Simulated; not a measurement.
Input (CCSD(T)/aug-cc-pVDZ):

Input:
```yaml
crystal:
  periodic: [false, false, false]
  atoms:
    - {symbol: C, position_ang: [-1.14659696, 0.19791697, -0.22441083]}
    - {symbol: C, position_ang: [0.29908017, 0.28010746, 0.19941501]}
    - {symbol: O, position_ang: [1.10260842, -0.59140783, 0.04547012]}
    - {symbol: H, position_ang: [-1.30678397, 1.04312765, -0.90390711]}
    - {symbol: H, position_ang: [-1.73428594, 0.36827811, 0.68517969]}
    - {symbol: H, position_ang: [-1.36107743, -0.76000289, -0.68891824]}
    - {symbol: H, position_ang: [0.66638069, 1.21171322, 0.69385963]}
basis:
  gaussian:
    orbitals: aug-cc-pVDZ
total_charge: 1
magnetization: {spin_polarized: true, initial_magnetization: 1}
correlation: {method: ccsd_t, electrons: outside_noble_gas}
output: {forces: true}
```

Output:

```
WARN dft: RAYON_NUM_THREADS=1 ignored (pool sized by the plan → 1); use --threads N
Functional definition: HF
integrals: 0.24 GiB planned
1031 factors; integrals over basis functions are off by at most 7.5e-4 eV
mean field: 0.27 GiB planned
mean field evaluation 1: about -4147.1997 eV, gradient 3.1e1 eV
mean field evaluation 2: about -4147.2015 eV, gradient 3.1e1 eV
mean field evaluation 4: about -4152.2556 eV, gradient 4.8e0 eV
mean field evaluation 8: about -4152.8708 eV, gradient 2.7e-1 eV
mean field evaluation 16: about -4152.2546 eV, gradient 4.8e0 eV
mean field evaluation 32: about -4148.4731 eV, gradient 8.2e0 eV
mean field evaluation 64: about -4149.9707 eV, gradient 1.4e0 eV
mean field -4152.87274381 eV, -152.6152584167 hartree, gradient 2.9e-6 eV, S^2 0.777289; 3 other end points of the search recorded, 0 dependent functions left out
determinant -4152.87274381 eV, -152.6152584167 hartree, with singles and doubles -4165.40338025 eV, -153.0757508123 hartree
determinant -4150.03097358 eV, -152.5108252870 hartree, with singles and doubles -4162.08393220 eV, -152.9537633466 hartree
3 core orbitals not correlated
reference -4152.87274381 eV, -152.6152584167 hartree; 9, 8 occupied and 93, 94 virtual orbitals, 1031 factors
densities: 1.55 GiB planned
second order -11.31537564 eV of doubles, -0.00000000 eV of singles
coupled cluster: 0.96 GiB planned
cycle   1  -12.49562411 eV  change   -4.5e-1 eV  update   2.2e-2
cycle   2  -12.51703855 eV  change   -2.1e-2 eV  update   5.8e-3
cycle   3  -12.52050093 eV  change   -3.5e-3 eV  update   2.6e-3
cycle   4  -12.52298716 eV  change   -2.5e-3 eV  update   1.2e-3
cycle   5  -12.52442814 eV  change   -1.4e-3 eV  update   6.5e-4
cycle   6  -12.52559802 eV  change   -1.2e-3 eV  update   3.3e-4
cycle   7  -12.52584105 eV  change   -2.4e-4 eV  update   1.1e-4
cycle   8  -12.52593027 eV  change   -8.9e-5 eV  update   3.7e-5
cycle   9  -12.52592969 eV  change    5.9e-7 eV  update   1.4e-5
cycle  10  -12.52592728 eV  change    2.4e-6 eV  update   5.7e-6
cycle  11  -12.52592760 eV  change   -3.2e-7 eV  update   2.9e-6
cycle  12  -12.52592565 eV  change    2.0e-6 eV  update   1.3e-6
cycle  13  -12.52592527 eV  change    3.8e-7 eV  update   5.8e-7
perturbative correction -0.42937930 eV, -0.0157793981 hartree
the calculation of the forces begins
Total energy: -4165.82804837 eV, -153.0913570780 hartree
Atom 0 at    -1.146597     0.197917    -0.224411 Å, force    -0.299450     0.066148    -0.052467 eV/Å
Atom 1 at     0.299080     0.280107     0.199415 Å, force    -0.644191     0.979302     0.242585 eV/Å
Atom 2 at     1.102608    -0.591408     0.045470 Å, force     1.081684    -1.173246    -0.207253 eV/Å
Atom 3 at    -1.306784     1.043128    -0.903907 Å, force    -0.021825     0.277546    -0.252501 eV/Å
Atom 4 at    -1.734286     0.368278     0.685180 Å, force    -0.178377     0.030415     0.329426 eV/Å
Atom 5 at    -1.361077    -0.760003    -0.688918 Å, force    -0.072481    -0.425374    -0.200146 eV/Å
Atom 6 at     0.666381     1.211713     0.693860 Å, force     0.134639     0.245209     0.140356 eV/Å
Dipole moment:    -0.169434     0.383594     0.117322 e Å
```
